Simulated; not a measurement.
Ideal-gas functions of CHClF₂, SMILES `FC(F)Cl` at 500 K and 1 bar, from a frequency run at PBE0-D4/def2-TZVP.

Molar mass 86.47 g/mol, point group Cs (symmetry number 1), electronic degeneracy 1, moments of inertia 49.05, 104.917, 144.717 u Å². Harmonic wavenumbers (cm⁻¹, unscaled): 368, 414, 605, 812, 1138, 1162, 1326, 1374, 3136.

Use S(trans) = R[1.5 ln M + 2.5 ln T − 1.1517]; rotational temperatures θ = 24.2544 K / I; S(rot) = R[ln(√π/σ · √(T³/θAθBθC)) + 1.5]; for each mode x = 1.438777 ν̃/T, S = R[x/(eˣ − 1) − ln(1 − e⁻ˣ)] and H = RT x/(eˣ − 1); 1 cm⁻¹ = 0.0119627 kJ/mol; R = 8.31446 J/(mol·K).

Problem. By hand: the entropy, in J/(mol·K).

Solution. Translation 175.2. Rotation: θ = 0.4945, 0.2312, 0.1676 K, giving 111.2. Vibration, mode by mode: 8.22, 7.33, 4.68, 2.92, 1.39, 1.32, 0.90, 0.80, 0.01, in all 27.6. Electronic 0.0. Sum 314.0 J/(mol·K).

Problem. By hand: H − E and G − E in kJ/mol, counted from the electronic energy.

Solution. Zero-point energy ½ × 10335 × 0.0119627 = 61.8; thermal vibration 8.8; translation, rotation and pV give 4 RT = 16.6. H − E = 87.2 kJ/mol, and G − E = 87.2 − 500 × 314.0/1000 = -69.8 kJ/mol.

Vibration gives 9 % of the entropy.

Wall-clock times of runs on this molecule (5 atoms): PBE0-D4/def2-TZVP relaxation, 13 s; PBE0-D4/def2-TZVP vibrational analysis, 28 s. They ran on 2 threads (processor not recorded). The program was a development build.
